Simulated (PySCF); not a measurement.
Lewis adducts of In(Cl)3. Isolated molecules, 0 K electronic values unless said otherwise. One relaxed conformer stands for each flexible species; it need not be the lowest. Strings in code marks are SMILES.

All values below come from PySCF with B3LYP-D3(BJ)/def2-TZVP // B3LYP-D3(BJ)/def2-SVP. All candidates: neutral, multiplicity 1. B3LYP has the VWN-RPA correlation part, as in Gaussian. Excitations are Tamm–Dancoff values on a coarser integration grid. The basis has no diffuse functions, so Rydberg states are missing or too high.

The HOMO–LUMO gap comes out as 6.17 eV, the S1 excitation (TDA) is 5.11 eV and the dipole moment is 6.12 D.

Problem. Name which member has these values.
A) `COC`
B) `CO`
C) [In(Cl)3(N(CH3)3)]
D) `c1ccncc1`

Solution. C, [In(Cl)3(N(CH3)3)]. The others give `CO`: 8.32 eV, 6.93 eV, 1.67 D; `COC`: 8.22 eV, 7.13 eV, 1.19 D; `c1ccncc1`: 6.10 eV, 4.81 eV, 2.22 D
